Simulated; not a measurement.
Born–Oppenheimer molecular dynamics of CH$_{2}$BN (5 atoms, charge 0, multiplicity 1). It starts from a relaxed structure.

Method: RKS PBE0/def2-SVP.

```json
{
  "ensemble": "NVE (velocity Verlet)",
  "time step": "0.5 fs",
  "steps asked": "166",
  "starting velocities drawn for": "500 K",
  "seed": "147816"
}
```

First frame:

```xyz
5
Properties=species:S:1:pos:R:3
B -0.745 1.228 -0.318
C -0.530 -0.368 -0.148
N 0.462 0.381 0.124
H -0.608 -1.461 -0.102
H 1.421 0.220 0.443
```

(1) What does the run give?

(2) What happens to the structure?

(3) How do temperature and energy run in time?

## Answers

(1) The run went to its last step.

- steps done: 166
- time covered: 83 fs
- mean temperature over the second half: 250 K
- spread of the potential energy over the second half: 5.4 meV per atom
- mean potential energy of the second half above the start: 19.5 meV per atom

The conserved energy stayed within 0.25 meV per atom of its start (net change 0.073 meV per atom), so the integration is sound. Over the second half the temperature averaged 0.50 of the 500 K drawn at the start: a run that starts near a minimum puts about half its kinetic energy into the potential. A run of 0.083 ps of so small a system gives no equilibrium averages.

(2) The same pairs are bonded in the first frame and the last. Pairs count as bonded within 1.25 times the sum of covalent radii (0.12 Å more for H–H). This is one draw of velocities; another would differ in detail.

(3) 
```json
{"time (fs)": "0", "T (K)": "500", "potential energy less start (eV)": "0.000", "conserved less start (meV/atom)": "0.00"}
{"time (fs)": "2.5", "T (K)": "333", "potential energy less start (eV)": "0.066", "conserved less start (meV/atom)": "0.20"}
{"time (fs)": "5", "T (K)": "264", "potential energy less start (eV)": "0.092", "conserved less start (meV/atom)": "0.07"}
{"time (fs)": "7.5", "T (K)": "118", "potential energy less start (eV)": "0.149", "conserved less start (meV/atom)": "0.21"}
{"time (fs)": "10", "T (K)": "237", "potential energy less start (eV)": "0.102", "conserved less start (meV/atom)": "0.05"}
{"time (fs)": "12.5", "T (K)": "182", "potential energy less start (eV)": "0.124", "conserved less start (meV/atom)": "0.21"}
{"time (fs)": "15", "T (K)": "282", "potential energy less start (eV)": "0.085", "conserved less start (meV/atom)": "0.04"}
{"time (fs)": "17.5", "T (K)": "186", "potential energy less start (eV)": "0.123", "conserved less start (meV/atom)": "0.18"}
{"time (fs)": "20", "T (K)": "218", "potential energy less start (eV)": "0.110", "conserved less start (meV/atom)": "0.08"}
{"time (fs)": "22.5", "T (K)": "117", "potential energy less start (eV)": "0.149", "conserved less start (meV/atom)": "0.17"}
{"time (fs)": "25", "T (K)": "172", "potential energy less start (eV)": "0.128", "conserved less start (meV/atom)": "0.10"}
{"time (fs)": "27.5", "T (K)": "280", "potential energy less start (eV)": "0.086", "conserved less start (meV/atom)": "0.15"}
{"time (fs)": "30", "T (K)": "418", "potential energy less start (eV)": "0.032", "conserved less start (meV/atom)": "0.10"}
{"time (fs)": "32.5", "T (K)": "412", "potential energy less start (eV)": "0.035", "conserved less start (meV/atom)": "0.08"}
{"time (fs)": "35", "T (K)": "281", "potential energy less start (eV)": "0.086", "conserved less start (meV/atom)": "0.13"}
{"time (fs)": "37.5", "T (K)": "210", "potential energy less start (eV)": "0.113", "conserved less start (meV/atom)": "0.13"}
{"time (fs)": "40", "T (K)": "164", "potential energy less start (eV)": "0.131", "conserved less start (meV/atom)": "0.17"}
{"time (fs)": "42.5", "T (K)": "244", "potential energy less start (eV)": "0.099", "conserved less start (meV/atom)": "0.07"}
{"time (fs)": "45", "T (K)": "252", "potential energy less start (eV)": "0.097", "conserved less start (meV/atom)": "0.16"}
{"time (fs)": "47.5", "T (K)": "325", "potential energy less start (eV)": "0.068", "conserved less start (meV/atom)": "0.07"}
{"time (fs)": "50", "T (K)": "222", "potential energy less start (eV)": "0.109", "conserved less start (meV/atom)": "0.16"}
{"time (fs)": "52.5", "T (K)": "173", "potential energy less start (eV)": "0.127", "conserved less start (meV/atom)": "0.07"}
{"time (fs)": "55", "T (K)": "68", "potential energy less start (eV)": "0.169", "conserved less start (meV/atom)": "0.23"}
{"time (fs)": "57.5", "T (K)": "257", "potential energy less start (eV)": "0.095", "conserved less start (meV/atom)": "0.06"}
{"time (fs)": "60", "T (K)": "291", "potential energy less start (eV)": "0.082", "conserved less start (meV/atom)": "0.16"}
{"time (fs)": "62.5", "T (K)": "392", "potential energy less start (eV)": "0.042", "conserved less start (meV/atom)": "0.03"}
{"time (fs)": "65", "T (K)": "251", "potential energy less start (eV)": "0.098", "conserved less start (meV/atom)": "0.21"}
{"time (fs)": "67.5", "T (K)": "296", "potential energy less start (eV)": "0.079", "conserved less start (meV/atom)": "0.05"}
{"time (fs)": "70", "T (K)": "196", "potential energy less start (eV)": "0.119", "conserved less start (meV/atom)": "0.18"}
{"time (fs)": "72.5", "T (K)": "250", "potential energy less start (eV)": "0.097", "conserved less start (meV/atom)": "0.08"}
{"time (fs)": "75", "T (K)": "225", "potential energy less start (eV)": "0.108", "conserved less start (meV/atom)": "0.19"}
{"time (fs)": "77.5", "T (K)": "345", "potential energy less start (eV)": "0.060", "conserved less start (meV/atom)": "0.04"}
{"time (fs)": "80", "T (K)": "260", "potential energy less start (eV)": "0.094", "conserved less start (meV/atom)": "0.15"}
{"time (fs)": "82.5", "T (K)": "199", "potential energy less start (eV)": "0.117", "conserved less start (meV/atom)": "0.10"}
```

Run time: 2.3 min on 1 thread of Arm Neoverse V2, with other jobs on the host, peak memory 0.09 GiB.
